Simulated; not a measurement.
## How the smallest direct gap on the k points sampled of 1T (CdI2-type) HfS2 moves with the method

No measured value is used here.

| level (code) | value (eV) | cell (Å³/atom) |
|---|---|---|
| LDA+SOC | 1.67 | 22.26 |
| PBE+SOC | 1.97 | 26.22 |
| RPBE | 1.93 | 22.26 |
| dielectric-dependent PBE hybrid | 2.64 | 22.26 |
| dielectric-dependent PBEsol hybrid | 2.39 | 21.66 |
| PBE0 | 3.52 | 22.26 |
| Hartree–Fock | 9.17 | 22.26 |

At these levels the smallest gap is indirect and lower: LDA+SOC 0.86, PBE+SOC 1.18, RPBE 1.09, dielectric-dependent PBE hybrid 1.71, dielectric-dependent PBEsol hybrid 1.36, PBE0 2.53, Hartree–Fock 7.94 eV. Computed values are for a static lattice. Levels without +SOC have no spin–orbit coupling; where heavier elements are present it shifts gaps, mostly down, and can invert bands.  The dielectric-dependent PBE hybrid took an exact-exchange fraction of 0.118 (1/ε∞ as computed). The dielectric-dependent PBEsol hybrid took an exact-exchange fraction of 0.106 (1/ε∞ as computed). PBE+SOC: for a layered or molecular solid the relaxed cell lies over 5 % above the published volume, where the minimum can be shallow. PBE+SOC: the cell comes from a level without a dispersion term, which matters for the spacing of layers, chains or molecules. The levels at 22.26 Å³/atom all share one published cell with the same atomic positions, not relaxed at these levels; PBE+SOC at the level's own equilibrium cell; dielectric-dependent PBEsol hybrid at the PBE-D3(BJ) cell. Cutoffs and k meshes differ between the levels. The program's density-functional and Hartree–Fock values are scalar-relativistic unless marked +SOC, with PAW data made under PBE.

The program is a first-principles code.
